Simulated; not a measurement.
C₄H₁₀S, SMILES `CCC(C)S`. Total charge 0; spin multiplicity 1. Geometry: relaxed with PBE0-D4/def2-TZVP. It is one conformer, not always the lowest.

```xyz
15

C     0.737    0.658    1.349
C     0.282    1.070   -0.039
C    -0.126   -0.078   -0.962
C    -1.319   -0.869   -0.457
S     1.267   -1.169   -1.403
H    -0.043    0.121    1.894
H     1.622    0.020    1.302
H     1.000    1.537    1.941
H     1.078    1.638   -0.528
H    -0.579    1.744    0.045
H    -0.385    0.357   -1.933
H    -2.161   -0.200   -0.253
H    -1.635   -1.609   -1.193
H    -1.083   -1.400    0.468
H     1.349   -1.819   -0.231
```

(1) What is the dipole moment at B3LYP/def2-TZVPP? (Best estimate.)

(2) And with PBE, r2SCAN, ωB97M-V? (An estimate is asked.)

(3) Give the Mulliken charges with B3LYP, r2SCAN, ωB97M-V in def2-TZVPP. (An estimate is asked.)

Results:

(1) The calculation gave: 1.65 D, with components (-1.15, 0.69, 0.96) D in this frame, pointing from negative to positive charge.

(2) The program gave: PBE 1.65 D, r2SCAN 1.74 D, ωB97M-V 1.63 D.

(3) The program gave:
| atom | B3LYP | r2SCAN | ωB97M-V |
| --- | --- | --- | --- |
| C1 | -0.28 | -0.19 | -0.33 |
| C2 | -0.06 | 0.01 | -0.13 |
| C3 | 0.05 | 0.14 | -0.09 |
| C4 | -0.27 | -0.19 | -0.32 |
| S5 | -0.22 | -0.23 | -0.18 |
| H6 | 0.08 | 0.05 | 0.10 |
| H7 | 0.07 | 0.05 | 0.10 |
| H8 | 0.09 | 0.05 | 0.11 |
| H9 | 0.07 | 0.03 | 0.10 |
| H10 | 0.06 | 0.02 | 0.09 |
| H11 | 0.08 | 0.03 | 0.12 |
| H12 | 0.08 | 0.05 | 0.10 |
| H13 | 0.10 | 0.06 | 0.12 |
| H14 | 0.08 | 0.05 | 0.10 |
| H15 | 0.09 | 0.08 | 0.10 |

B3LYP here is the variant with VWN-RPA as its local correlation; programs differ in this.

Wall-clock times of runs on this molecule (15 atoms): PBE0-D4/def2-TZVPP single point, 12 s; wB97M-V/def2-TZVPP single point, 14 s; PBE0-D4/def2-TZVP relaxation, 31 s. They ran on one NVIDIA H100 GPU, with 2 threads of AMD EPYC 7R13. The hosts and some GPUs were shared with other jobs. The program was a development build.
